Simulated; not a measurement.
**Rock-salt InTe (high-pressure phase)**

All values below come from PBE-D4 (PAW).

Numerical settings: plane-wave cutoff 500 eV, scalar-relativistic PAW data made under PBE.

Cell (relaxed at this level):

```cif
data_InTe
_chemical_formula_sum 'In1 Te1'
_space_group_name_H-M_alt 'P 1'
_space_group_IT_number 1
_cell_length_a 4.37110
_cell_length_b 4.37110
_cell_length_c 4.37110
_cell_angle_alpha 60.000
_cell_angle_beta 60.000
_cell_angle_gamma 60.000
loop_
_space_group_symop_operation_xyz
  'x, y, z'
loop_
_atom_site_label
_atom_site_type_symbol
_atom_site_fract_x
_atom_site_fract_y
_atom_site_fract_z
_atom_site_occupancy
In1 In 0.00000 0.00000 0.00000 1
Te1 Te 0.50000 0.50000 0.50000 1
```

```json
{
 "equilibrium_volume_per_atom": "29.53 Å³/atom",
 "equilibrium_lattice_constant_a": "6.182 Å"
}
```

Spin–orbit coupling is not included.

Computing time: about 19 core-seconds (a rough figure).
